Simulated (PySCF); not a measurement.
**C$_{2}$H$_{3}$O, SMILES `C=C[O+]` (charge 1, multiplicity 3)**

All values below come from B3LYP-D3(BJ)/def2-TZVP (PySCF 2.14.0).

The highest occupied spin orbital comes out as -15.44 eV and the total energy is -152.8700 Ha. The cost is very roughly 40 core-seconds.

Bond lengths (Å): C1–C2 1.418, C1–H4 1.082, C1–H5 1.083, C2–O3 1.235, C2–H6 1.110. Bond angles (°): C2–C1–H4 118.3, C2–C1–H5 119.9, H4–C1–H5 121.7, C1–C2–O3 124.2, C1–C2–H6 121.8, O3–C2–H6 113.9.
Charge +1, spin multiplicity 3.
